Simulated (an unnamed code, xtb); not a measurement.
# Two isomers of C6H4

Structure X is `C#CC#CC=C`, a singlet and structure Y is `C1=CC2=CC2=C1`, a singlet. Both are isolated molecules in the gas phase, relaxed with B3LYP-D3(BJ)/def2-SVP.

Question: Estimate which is lower in electronic energy at CCSD(T)/def2-SVP + ΔMP2/def2-TZVPP, and by roughly how much.

Answer: Too close to call at this level: CCSD(T)/def2-SVP + ΔMP2/def2-TZVPP gives E(Y) − E(X) = +0.50 kcal/mol.

Level by level:

```csv
level,geometry,E(Y) − E(X) (kcal/mol),departure from the last row (kcal/mol),"job, with rough time for the two"
B3LYP-D3(BJ)/def2-SVP,B3LYP-D3(BJ)/def2-SVP,−2.08,−2.58,"optimisation, 75 s"
HF/def2-SVP,B3LYP-D3(BJ)/def2-SVP,+8.08,+7.58,part of the CCSD(T) run
MP2/def2-SVP,B3LYP-D3(BJ)/def2-SVP,−2.87,−3.37,part of the CCSD(T) run
CCSD(T)/def2-SVP,B3LYP-D3(BJ)/def2-SVP,+1.06,+0.56,single point
CCSD(T)/def2-SVP + ΔMP2/def2-TZVPP,B3LYP-D3(BJ)/def2-SVP,+0.50,,"single point, 76 s"
```

As drawn, Y has 2 C=C, 2 C–C in place of 2 C≡C. Structure X has no ring, Y a 3-membered ring and a 5-membered ring.

The largest departure from CCSD(T)/def2-SVP + ΔMP2/def2-TZVPP is that of HF/def2-SVP, 7.58 kcal/mol. Levels run at GFN2-xTB geometries aren't shown. The last row adds to CCSD(T) the change of the MP2 difference between the two basis sets, here −0.56 kcal/mol.

With harmonic frequencies from B3LYP-D3(BJ)/def2-SVP (ideal gas, rigid rotor, one conformer each, 298.15 K, 1 atm): on the last row, ΔE + ΔZPE = +2.20, ΔH = +1.06, ΔG = +3.96 kcal/mol.

The correlated steps freeze 6 core orbitals. Programs: unnamed code; the last row on 2 threads of Intel(R) Xeon(R) Processor @ 2.50GHz (Skylake/Cascade Lake) on a shared host.

Timing: 14 timed runs behind this (inputs of 10 atoms), on 2 threads of Intel Xeon at 2.5 GHz (Skylake/Cascade Lake). The machines were shared, and the unnamed code was a development build.
